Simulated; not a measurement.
Pulling on the C2–S3 bond in COS (SMILES O=C=S) (multiplicity 1 held, fragments rigid). Energies count from the point at 1.562 Å.
Geometry at that point (charge 0, multiplicity 1):
```xyz
3

O      0.000     0.000    -1.680
C      0.000     0.000    -0.525
S      0.000     0.000     1.037
```

Signs of static correlation in cc-pV(T+d)Z, with CASSCF(6,5), from runs.

```json
[
 {"R (Å)": "1.250", "T1 of restricted CCSD": "0.017", "⟨S²⟩ of UHF": "0.000", "largest double amplitude of restricted CCSD": "0.068", "weight of the CASSCF reference in MRCISD": "0.892", "CASSCF natural occupations": "2.00 1.96 1.96 0.04 0.04"},
 {"R (Å)": "1.406", "T1 of restricted CCSD": "0.017", "⟨S²⟩ of UHF": "0.000", "largest double amplitude of restricted CCSD": "0.070", "weight of the CASSCF reference in MRCISD": "0.888", "CASSCF natural occupations": "2.00 1.96 1.96 0.04 0.04"},
 {"R (Å)": "1.562", "T1 of restricted CCSD": "0.019", "⟨S²⟩ of UHF": "0.000", "largest double amplitude of restricted CCSD": "0.068", "weight of the CASSCF reference in MRCISD": "0.885", "CASSCF natural occupations": "2.00 1.96 1.96 0.04 0.04"},
 {"R (Å)": "1.718", "T1 of restricted CCSD": "0.022", "⟨S²⟩ of UHF": "0.000", "largest double amplitude of restricted CCSD": "0.061", "weight of the CASSCF reference in MRCISD": "0.882", "CASSCF natural occupations": "2.00 1.96 1.96 0.04 0.04"},
 {"R (Å)": "1.875", "T1 of restricted CCSD": "0.026", "⟨S²⟩ of UHF": "0.000", "largest double amplitude of restricted CCSD": "0.065", "weight of the CASSCF reference in MRCISD": "0.880", "CASSCF natural occupations": "2.00 1.95 1.95 0.05 0.05"},
 {"R (Å)": "2.109", "T1 of restricted CCSD": "0.027", "⟨S²⟩ of UHF": "(withheld)", "largest double amplitude of restricted CCSD": "0.071", "weight of the CASSCF reference in MRCISD": "0.880", "CASSCF natural occupations": "1.99 1.95 1.95 0.05 0.05"},
 {"R (Å)": "2.343", "T1 of restricted CCSD": "0.024", "⟨S²⟩ of UHF": "(withheld)", "largest double amplitude of restricted CCSD": "0.089", "weight of the CASSCF reference in MRCISD": "0.883", "CASSCF natural occupations": "1.99 1.95 1.95 0.06 0.06"},
 {"R (Å)": "2.734", "T1 of restricted CCSD": "0.019", "⟨S²⟩ of UHF": "1.006", "largest double amplitude of restricted CCSD": "0.152", "weight of the CASSCF reference in MRCISD": "0.884", "CASSCF natural occupations": "1.99 1.95 1.95 0.06 0.06"},
 {"R (Å)": "3.124", "T1 of restricted CCSD": "0.018", "⟨S²⟩ of UHF": "1.028", "largest double amplitude of restricted CCSD": "0.198", "weight of the CASSCF reference in MRCISD": "0.884", "CASSCF natural occupations": "1.99 1.95 1.95 0.06 0.06"},
 {"R (Å)": "3.593", "T1 of restricted CCSD": "0.017", "⟨S²⟩ of UHF": "1.031", "largest double amplitude of restricted CCSD": "0.224", "weight of the CASSCF reference in MRCISD": "0.884", "CASSCF natural occupations": "1.99 1.95 1.95 0.06 0.06"},
 {"R (Å)": "4.218", "T1 of restricted CCSD": "0.017", "⟨S²⟩ of UHF": "1.031", "largest double amplitude of restricted CCSD": "0.234", "weight of the CASSCF reference in MRCISD": "0.885", "CASSCF natural occupations": "1.99 1.95 1.95 0.06 0.06"},
 {"R (Å)": "4.999", "T1 of restricted CCSD": "0.017", "⟨S²⟩ of UHF": "1.031", "largest double amplitude of restricted CCSD": "0.237", "weight of the CASSCF reference in MRCISD": "0.885", "CASSCF natural occupations": "1.99 1.95 1.95 0.06 0.06"}
]
```

Task: Fill in the missing entries.

Result: 
- 2.109, ⟨S²⟩ of UHF: 0.272
- 2.343, ⟨S²⟩ of UHF: 0.822

Doubts at one or more of the structures used: a restricted determinant that unrestricted orbitals would lower (R-CCSD(T)/cc-pV(T+d)Z); a spin-contaminated determinant (U-CCSD(T)/cc-pV(T+d)Z); T1 above 0.05 (U-CCSD(T)/cc-pV(T+d)Z); the program's own flag: large difference (U-CCSD(T)/cc-pV(T+d)Z).
